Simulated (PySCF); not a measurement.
Isomers of C8H10O, from PBE0-D3(BJ)/def2-SVP geometry optimisation, gas phase in PySCF. One conformer each, no zero-point energy, no frequencies.

Question: Which is lowest in electronic energy at this level?
A. `[CH3:1][CH2:2][O:3][c:4]1[cH:5][cH:6][cH:7][cH:8][cH:9]1` with C1–C2–O3–C4 180°, C2–O3–C4–C5 180°: A = 4883, B = 925.4, C = 785.7 MHz, dipole 1.39 D
B. `[CH3:1][O:2][c:3]1[cH:4][cH:5][c:6]([CH3:7])[cH:8][cH:9]1` with C1–O2–C3–C4 180° (4-methylanisole): A = 4812, B = 985.3, C = 826.4 MHz, dipole 1.21 D
C. `[CH:1]#[C:2][C@@H:3]1[CH2:4][CH2:5][CH2:6][C@@H:7]2[O:8][C@H:9]12` with C2–C3–C4–C5 -177°, C3–C4–C5–C6 64°, C4–C5–C6–C7 -41°, C5–C6–C7–O8 78°: A = 3150, B = 1342, C = 1049 MHz, dipole 2.15 D
D. `[CH3:1][C@@H:2]([OH:3])[c:4]1[cH:5][cH:6][cH:7][cH:8][cH:9]1` with C1–C2–O3–H 65°, C1–C2–C4–C5 34° (1-phenylethanol): A = 3458, B = 1184, C = 910.1 MHz, dipole 1.36 D

Answer: D. That is 1-phenylethanol, `C[C@@H](O)c1ccccc1`, 3.3 kcal/mol below the next.

| SMILES | mapped SMILES | E (Eh) | relative (kcal/mol) | relative (kJ/mol) | dipole (D) |
| --- | --- | --- | --- | --- | --- |
| C[C@@H](O)c1ccccc1 | [CH3:1][C@@H:2]([OH:3])[c:4]1[cH:5][cH:6][cH:7][cH:8][cH:9]1 | -385.37980 | 0.0 | 0.0 | 1.36 |
| CCOc1ccccc1 | [CH3:1][CH2:2][O:3][c:4]1[cH:5][cH:6][cH:7][cH:8][cH:9]1 | -385.37451 | 3.3 | 13.9 | 1.39 |
| COc1ccc(C)cc1 | [CH3:1][O:2][c:3]1[cH:4][cH:5][c:6]([CH3:7])[cH:8][cH:9]1 | -385.37294 | 4.3 | 18.0 | 1.21 |
| C#C[C@@H]1CCC[C@@H]2O[C@H]12 | [CH:1]#[C:2][C@@H:3]1[CH2:4][CH2:5][CH2:6][C@@H:7]2[O:8][C@H:9]12 | -385.27680 | 64.6 | 270.4 | 2.15 |

As drawn, the lowest has an aromatic ring and an O–H bond, which the highest lacks; the highest has a three-membered ring and a C≡C bond, which the lowest lacks.

Cost: 4 timed runs behind this (PBE0-D3(BJ)/def2-SVP geometry optimisation; inputs of 19 atoms) took 80 s to 5.2 min of wall time each, on one thread of AMD EPYC 7B13 (where recorded). Some hosts were shared with other jobs, which can slow a run.
